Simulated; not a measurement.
Black phosphorus was calculated with HSE06-D3(BJ) (PAW).

Numerical settings: plane-wave cutoff 460 eV, 8×8×6 k mesh (along the axes of the cell as run), Fermi–Dirac smearing 0.01 eV, scalar-relativistic PAW data made under PBE.

Computed at the level's own relaxed cell.

Problem. Predict the lattice constant a, lattice parameter b, smallest direct gap on the k points sampled and direct gap at Γ.

Solution. 
- lattice constant a = 3.294 Å
- lattice parameter b = 10.125 Å
- smallest direct gap on the k points sampled = 0.33 eV
- direct gap at Γ = 3.07 eV

The computed numbers hold no vibrational or temperature effects.
